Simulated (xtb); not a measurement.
Species: C₃H₉N, SMILES `CN(C)C` (charge 0, multiplicity 1).

**Question.** Give a relaxed geometry from GFN2-xTB in xtb 6.7.1.

**Answer.** This is not unique; one that fits is the end point of this relaxation (other conformers can exist; outside a Z-matrix the atoms follow the SMILES, hydrogens last).
Z-matrix (Å, degrees):
```
N
C 1 1.4471
H 2 1.0891 1 109.14
H 2 1.0891 3 108.59 1 -118.87
H 2 1.1025 3 108.55 4 -117.84
C 1 1.4471 2 111.34 3 -176.82
H 6 1.0891 1 109.14 2 58.29
H 6 1.0891 7 108.59 1 -118.87
H 6 1.1025 7 108.55 8 -117.84
C 1 1.4471 2 111.34 3 58.29
H 10 1.0891 1 109.14 2 -58.29
H 10 1.0891 11 108.59 1 118.87
H 10 1.1025 11 108.55 12 117.84
```
